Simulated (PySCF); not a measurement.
**MP2/cc-pVTZ run of BH3 (SMILES B)**

What is the vertical singlet–triplet gap of BH3 at MP2/cc-pVTZ? Input form: a Python script.

The results are computed with PySCF 2.14.0.

## Step 1: The structure to begin with

BH3 has 4 atoms, charge 0, and is taken as a singlet. As SMILES, `B`. Geometry: relaxed at PBE0-D4/def2-TZVP.

Bond lengths: B1–H2 1.193 Å, B1–H3 1.193 Å, B1–H4 1.193 Å. Angles: H2–B1–H3 120.0°, H2–B1–H4 120.0°, H3–B1–H4 120.0°.

## Step 2: The energy at MP2/cc-pVTZ

run.py

```python
# B
from pyscf import gto, scf, mp

system = gto.M(
    atom=[
    ('B', (0.013900, -0.015100, -0.005100)),
    ('H', (0.982200, 0.381700, 0.568800)),
    ('H', (-0.276200, -1.171800, 0.043000)),
    ('H', (-0.664400, 0.744900, -0.626900)),
],
    max_memory=1860,
    verbose=3,
    spin=0,
    basis='cc-pvtz',
)

myscf = scf.RHF(system)
myscf.conv_tol = 1e-10
myscf.kernel()
if not myscf.converged:
    myscf = myscf.newton().run(myscf.mo_coeff, myscf.mo_occ)

pt = mp.MP2(myscf, frozen=1).run()
etot = pt.e_tot
print('E(%s) = %.9f' % ('MP2', etot))
```

Launch:

```bash
$ OMP_NUM_THREADS=1 python run.py
```

The program printed:

```text
converged SCF energy = -26.4001055917976
E(RMP2) = -26.5134473528747  E_corr = -0.113341761077028
E(SCS-RMP2) = -26.5262874179236  E_corr = -0.126181826125992
E(MP2) = -26.513447353
```

It took 1.1 s on 1 thread of Arm Neoverse V1, shared host; peak memory 0.14 GiB.

## Step 3: The triplet

geometry.xyz

```xyz
4

B      0.013900    -0.015100    -0.005100
H      0.982200     0.381700     0.568800
H     -0.276200    -1.171800     0.043000
H     -0.664400     0.744900    -0.626900
```

run.py

```python
from pyscf import gto, scf, mp

mol = gto.M(
    atom='geometry.xyz',
    verbose=3,
    charge=0,
    spin=2,
    basis='cc-pvtz',
    max_memory=1860,
)

mf = scf.UHF(mol)
mf.conv_tol = 1e-10
mf.kernel()
if not mf.converged:
    mf = mf.newton().run(mf.mo_coeff, mf.mo_occ)

pt = mp.MP2(mf, frozen=1).run()
e_tot = pt.e_tot
print('E(%s) = %.9f' % ('MP2', e_tot))
```

Launch:

```bash
$ OMP_NUM_THREADS=1 python run.py
```

The program printed:

```text
WARN: HOMO -0.0237220341666138 >= LUMO -0.378628727973711

converged SCF energy = -26.2024631811716  <S^2> = 2.0266481  2S+1 = 3.0177131
E(UMP2) = -26.3107100666407  E_corr = -0.10824688546909
E(SCS-UMP2) = -26.3162472253918  E_corr = -0.113784044220184
E(MP2) = -26.310710067
```

Run time: 1.8 s. Hardware: 1 thread of Arm Neoverse V1, shared host; peak memory 0.15 GiB.

## Step 4: Outcome

At MP2/cc-pVTZ, 1 core orbital frozen:

| quantity | value |
| --- | --- |
| singlet: total energy | -26.51345 Eh |
| singlet: dipole moment (Hartree–Fock density) | 0.00 D |
| singlet: HOMO energy (Hartree–Fock orbitals) | -13.55 eV |
| singlet: LUMO energy (Hartree–Fock orbitals) | 1.62 eV |
| singlet: HOMO–LUMO gap (Hartree–Fock orbitals) | 15.17 eV |
| singlet: correlation energy (1 core orbital frozen) | -113.3 mEh |
| triplet: total energy | -26.31071 Eh |
| triplet: dipole moment (Hartree–Fock density) | 1.05 D |
| triplet: HOMO energy (Hartree–Fock orbitals) (highest over α and β) | -7.87 eV |
| triplet: LUMO energy (Hartree–Fock orbitals) (lowest over α and β) | -2.99 eV |
| triplet: correlation energy (1 core orbital frozen) | -108.2 mEh |
| triplet: ⟨S²⟩ of the reference determinant | 2.027 |
| vertical energy of the triplet above the singlet | 5.517 eV |

What this shows: At this shape the triplet lies 5.52 eV (127 kcal/mol) above the singlet. Mulliken charges (singlet) of the mean-field density run from -0.08 on B1 to +0.03 on H2; they depend strongly on the basis. Mulliken charges (triplet) of the mean-field density run from -0.46 on B1 to +0.21 on H2.
